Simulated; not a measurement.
A made-up structure of C₃H₆N (charge +1), singlet:

```
atom    x (Å)    y (Å)    z (Å)
  C1   0.2712  -0.3944   0.3268
  C2  -0.2620   0.3806  -0.3153
  N3  -0.9333   1.3563  -1.1237
  C4   0.9361  -1.3604   1.1270
  H5  -1.7574   0.9314  -1.5487
  H6  -1.2152   2.1420  -0.5375
  H7  -0.2994   1.6820  -1.8535
  H8   1.2016  -2.2085   0.4958
  H9   1.8321  -0.9035   1.5474
 H10   0.2602  -1.6748   1.9224
```

It is relaxed with PBE-D4/def2-SVP and then PBE0-D4/def2-TZVP. Atoms count as bonded within 1.22 times the sum of their covalent radii (H–H: 0.88 Å). The end point is not checked to be a true minimum.

Question: Does its bonding change? (A judgement: the text doesn't fix the answer.)

Answer: By the calculation: No: no bond forms or breaks.

Where it ends: The first stage lowers the energy by 0.50 eV in 4 steps. It ends as C₃H₆N ([CH3][C][C][NH3]), total charge +1:
C1  (0.275, -0.400, 0.331)
C2  (-0.285, 0.414, -0.343)
N3  (-0.939, 1.365, -1.131)
C4  (0.950, -1.381, 1.144)
H5  (-1.778, 0.972, -1.579)
H6  (-1.241, 2.175, -0.573)
H7  (-0.330, 1.719, -1.880)
H8  (1.229, -2.246, 0.538)
H9  (1.855, -0.952, 1.580)
H10  (0.297, -1.716, 1.953)
(Å)

Labels in which every atom is bracketed show which atoms are joined, not bond orders.

For scale, one of the runs: PBE0-D4/def2-TZVP relaxation, 160 basis functions, launched by `dft run in.yaml --threads 2 --pin off --events-out ev --progress --plain --max-ram 4352MiB`. The run took about 21 s on 2 CPU threads of an Arm Neoverse V2 (shared host).
